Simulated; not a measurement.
Species: C3H5, charge 0, doublet. C3H5 (SMILES [CH2]C=C, doublet).
B3LYP-D3(BJ)/def2-TZVP minimum from the program:
```
C
C 1 1.3797
C 1 1.3797 2 124.97
H 3 1.0806 1 121.50 2 180.00
H 2 1.0806 1 121.50 3 180.00
H 3 1.0830 4 117.52 1 180.00
H 2 1.0830 5 117.52 1 180.00
H 1 1.0865 2 117.52 5 0.00
```
Charge 0, spin multiplicity 2.

Wanted: enthalpy of formation at 298 K (by atomisation, with harmonic B3LYP-D3(BJ) thermal terms and the atoms' measured values of the G2/97 table; no spin-orbit terms), in kJ/mol. UHF or UKS for unpaired electrons; spin-orbit terms are left out. Correlated methods leave the cores frozen. Rows without X2C or -DK are non-relativistic. CBS(X,Y): correlation extrapolated as X^-3, Hartree-Fock from the larger set. A bracket is a step between two methods taken in the basis named. Functionals run without relativity, which enters their misses. '+ core + X2C': CCSD(T) terms for core correlation (cc-pwCVTZ) and scalar relativity (cc-pVTZ-DK). Where a partner has so few electrons that a lower coupled-cluster level is exact, that level stands in. The UHF reference of C3H5 ([CH2]C=C, doublet) is spin-contaminated (<S^2> up to 0.20 over the pure value in the sets run).

```json
[
 {"level": "PBE/def2-TZVPD", "program": "unnamed code", "enthalpy of formation at 298 K (kJ/mol)": "97.8", "difference against the last row": "-67.3"},
 {"level": "r2SCAN/def2-TZVPD", "program": "unnamed code", "enthalpy of formation at 298 K (kJ/mol)": "144.4", "difference against the last row": "-20.7"},
 {"level": "PBE0/def2-TZVPD", "program": "unnamed code", "enthalpy of formation at 298 K (kJ/mol)": "143.2", "difference against the last row": "-21.9"},
 {"level": "CCSD/CBS(aug-cc-pVTZ,aug-cc-pVQZ)", "program": "unnamed code", "enthalpy of formation at 298 K (kJ/mol)": "224.0", "difference against the last row": "58.9"},
 {"level": "CCSDT(Q)/cc-pVDZ", "program": "unnamed code", "enthalpy of formation at 298 K (kJ/mol)": "394.0", "difference against the last row": "228.9"},
 {"level": "CCSD(T)/CBS(cc-pVTZ,cc-pVQZ) + [CCSDT(Q) - CCSD(T)]/cc-pVDZ + core + X2C", "program": "unnamed code", "enthalpy of formation at 298 K (kJ/mol)": "165.1", "difference against the last row": "0.0"}
]
```
